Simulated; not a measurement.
System: C2H5Cl, charge 0, singlet. C2H5Cl (SMILES CCCl).
B3LYP-D3(BJ)/def2-TZVP minimum from the program:
```
C
H 1 1.0874
H 1 1.0874 2 109.04
C 1 1.5122 2 112.08 3 -124.70
H 4 1.0899 1 111.03 2 -58.14
H 4 1.0899 5 108.44 1 122.25
H 4 1.0932 5 108.41 6 117.50
Cl 1 1.8106 2 105.94 3 113.62
```

Property: enthalpy of formation at 298 K (by atomisation, with harmonic B3LYP-D3(BJ) thermal terms and the atoms' measured values of the G2/97 table; no spin-orbit terms), in kcal/mol. UHF or UKS for unpaired electrons; spin-orbit terms are left out. CBS(X,Y): correlation extrapolated as X^-3, Hartree-Fock from the larger set. A bracket is a step between two methods taken in the basis named. Functionals run without relativity, which enters their misses. '+ core + X2C': CCSD(T) terms for core correlation (cc-pwCVTZ, 1s frozen past Ne) and scalar relativity (cc-pVTZ-DK). For partners of very few electrons the exact lower level stands in for a higher one.

Measured: -26.6 kcal/mol, -111.2 kJ/mol (Active Thermochemical Tables 1.112 (ions: stationary electron), as tabulated in the package chemicals); atomic spin-orbit terms, which the calculations lack, would raise the computed values.

What does PBE/def2-TZVPD give here, and how do the other levels compare?

PBE gives -35.4 kcal/mol, 8.8 kcal/mol below it. Errors of the others: B3LYP/def2-TZVPD 5.3; wB97M-V/def2-TZVPD -1.2; CCSD(T)/CBS(cc-pV(T+d)Z,cc-pV(Q+d)Z) + core + X2C -1.7; CCSD(T)/CBS(cc-pV(T+d)Z,cc-pV(Q+d)Z) + [CCSDT(Q) - CCSD(T)]/cc-pV(D+d)Z + core + X2C -2.0 kcal/mol. Nearer than PBE: B3LYP/def2-TZVPD, wB97M-V/def2-TZVPD, CCSD(T)/CBS(cc-pV(T+d)Z,cc-pV(Q+d)Z) + core + X2C, CCSD(T)/CBS(cc-pV(T+d)Z,cc-pV(Q+d)Z) + [CCSDT(Q) - CCSD(T)]/cc-pV(D+d)Z + core + X2C.
